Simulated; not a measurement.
Relaxation of SiCl4 (multiplicity 1). Method: PBE/def2-TZVP, unrestricted.

Input:
```yaml
crystal:
  periodic: [false, false, false]
  atoms:
    - { symbol: Cl, position_ang: [-1.2296, -1.1649, -1.1115] }
    - { symbol: Si, position_ang: [0.0188, -0.0073, -0.0015] }
    - { symbol: Cl, position_ang: [-0.7764, 1.8554, 0.0612] }
    - { symbol: Cl, position_ang: [0.1447, -0.7311, 1.8785] }
    - { symbol: Cl, position_ang: [1.8424, 0.0479, -0.8268] }
basis:
  gaussian: { orbitals: def2-TZVP }
hamiltonian:
  xc: pbe
magnetization:
  spin_polarized: true
  initial_magnetization: 0
relax:
  f_tol: 0.004
  max_steps: 150
  escape_saddle: false
```

Output:

```
[...]
integrals: 0.14 GiB planned
1276 factors; their error is unknown
mean field: 0.96 GiB planned
mean field evaluation 1: about -57950.2846 eV, gradient 1.5e1 eV
mean field evaluation 2: about -57950.0994 eV, gradient 1.8e1 eV
mean field evaluation 4: about -57951.3651 eV, gradient 1.1e0 eV
mean field evaluation 8: about -57951.3564 eV, gradient 6.8e-3 eV
mean field -57951.35635053 eV, -2129.6730650417 hartree, gradient 2.5e-5 eV, S^2 0.000000; 0 other end points of the search recorded, 0 dependent functions left out
the calculation of the forces begins
reference -57951.35638826 eV, -2129.6730664283 hartree; 41, 41 occupied and 144, 144 virtual orbitals, 1276 factors
relax step   1: F+E_penalty+E_count = -57951.35635053 eV  Δ(F+E_penalty+E_count) = +0.000e0 eV  max|allowed force component| = 6.580e-1 eV/Å  Δτ_max = 0.0000 Å  (26 SCF iters, accepted)
these checks for a lower state are left out or cut short: starts, cluster_reference, orbital_swaps, neighbouring_geometries, increment
integrals: 0.14 GiB planned
1276 factors; their error is unknown
mean field: 0.95 GiB planned
mean field evaluation 16: about -57951.3926 eV, gradient 2.7e-2 eV
mean field -57951.37913555 eV, -2129.6739023760 hartree, gradient 5.2e-5 eV, S^2 0.000000; 0 other end points of the search recorded, 0 dependent functions left out
the calculation of the forces begins
reference -57951.37917339 eV, -2129.6739037663 hartree; 41, 41 occupied and 144, 144 virtual orbitals, 1276 factors
relax step   2: F+E_penalty+E_count = -57951.37913555 eV  Δ(F+E_penalty+E_count) = -2.279e-2 eV  max|allowed force component| = 1.426e-1 eV/Å  Δτ_max = 0.0511 Å  (26 SCF iters, accepted)
these checks for a lower state are left out or cut short: starts, cluster_reference, orbital_swaps, neighbouring_geometries, increment
integrals: 0.14 GiB planned
1276 factors; their error is unknown
mean field: 0.95 GiB planned
mean field -57951.38109750 eV, -2129.6739744761 hartree, gradient 4.3e-5 eV, S^2 0.000000; 0 other end points of the search recorded, 0 dependent functions left out
the calculation of the forces begins
reference -57951.38113532 eV, -2129.6739758660 hartree; 41, 41 occupied and 144, 144 virtual orbitals, 1276 factors
relax step   3: F+E_penalty+E_count = -57951.38109750 eV  Δ(F+E_penalty+E_count) = -1.962e-3 eV  max|allowed force component| = 2.858e-2 eV/Å  Δτ_max = 0.0177 Å  (27 SCF iters, accepted)
these checks for a lower state are left out or cut short: starts, cluster_reference, orbital_swaps, neighbouring_geometries, increment
integrals: 0.14 GiB planned
1276 factors; their error is unknown
mean field: 0.95 GiB planned
mean field -57951.38115267 eV, -2129.6739765037 hartree, gradient 7.5e-5 eV, S^2 0.000000; 0 other end points of the search recorded, 0 dependent functions left out
the calculation of the forces begins
reference -57951.38119049 eV, -2129.6739778936 hartree; 41, 41 occupied and 144, 144 virtual orbitals, 1276 factors
relax step   4: F+E_penalty+E_count = -57951.38115267 eV  Δ(F+E_penalty+E_count) = -5.518e-5 eV  max|allowed force component| = 1.392e-4 eV/Å  Δτ_max = 0.0019 Å  (21 SCF iters, accepted)
integrals: 0.14 GiB planned
1276 factors; their error is unknown
mean field: 0.95 GiB planned
mean field evaluation 32: about -57950.3008 eV, gradient 1.7e1 eV
mean field -57951.38115267 eV, -2129.6739765037 hartree, gradient 7.5e-5 eV, S^2 0.000000; 1 other end points of the search recorded, 0 dependent functions left out
the calculation of the forces begins
reference -57951.38119049 eV, -2129.6739778936 hartree; 41, 41 occupied and 144, 144 virtual orbitals, 1276 factors
Total energy: -57951.38119049 eV, -2129.6739778936 hartree
Atom 0 at    -1.222645    -1.192842    -1.114403 Å, force     0.000115     0.000037     0.000016 eV/Å
Atom 1 at    -0.000001    -0.000013    -0.000023 Å, force    -0.000125     0.000036    -0.000002 eV/Å
Atom 2 at    -0.768819     1.887832     0.066925 Å, force    -0.000019     0.000053    -0.000032 eV/Å
Atom 3 at     0.136226    -0.746055     1.893228 Å, force     0.000139    -0.000023    -0.000108 eV/Å
Atom 4 at     1.855139     0.051078    -0.845827 Å, force    -0.000110    -0.000104     0.000127 eV/Å
Dipole moment:     0.000021    -0.000011    -0.000002 e Å
```

Vibrations at the relaxed geometry, end of the output:

```
1276 factors; their error is unknown
mean field: 0.95 GiB planned
mean field evaluation 192: about -57951.3811 eV, gradient 2.5e-6 eV
mean field -57951.38113828 eV, -2129.6739759750 hartree, gradient 2.5e-6 eV, S^2 0.000000; 0 other end points of the search recorded, 0 dependent functions left out
the calculation of the forces begins
reference -57951.38117611 eV, -2129.6739773649 hartree; 41, 41 occupied and 144, 144 virtual orbitals, 1276 factors
Total energy: -57951.38119037 eV, -2129.6739778891 hartree
Atom 0 at    -1.222645    -1.192842    -1.114403 Å, force     0.000127     0.000040     0.000020 eV/Å
Atom 1 at    -0.000001    -0.000013    -0.000023 Å, force    -0.000150     0.000041    -0.000000 eV/Å
Atom 2 at    -0.768819     1.887832     0.066925 Å, force    -0.000016     0.000053    -0.000034 eV/Å
Atom 3 at     0.136226    -0.746055     1.893228 Å, force     0.000148    -0.000024    -0.000117 eV/Å
Atom 4 at     1.855139     0.051078    -0.845827 Å, force    -0.000109    -0.000110     0.000131 eV/Å
Dipole moment:     0.000021    -0.000011    -0.000002 e Å
Vibrations: 137.58 137.58 208.82 208.82 208.82 399.97 596.27 596.28 596.28 cm⁻¹, zero-point energy 0.191582 eV
```

Outcome: the intended bonds are there, in a shape that is tetrahedral; minimum. No other multiplicity that converged ends lower. <S²> = 0.00. Bonds are judged by distance (1.2 times the sum of covalent radii, 1.32 for bridging hydrogen, 1.5 where pieces are held stiffly; atoms across a flat four-ring of two O, N, S or halogen bridges, and doubly bridged s-block atoms, are not joined).
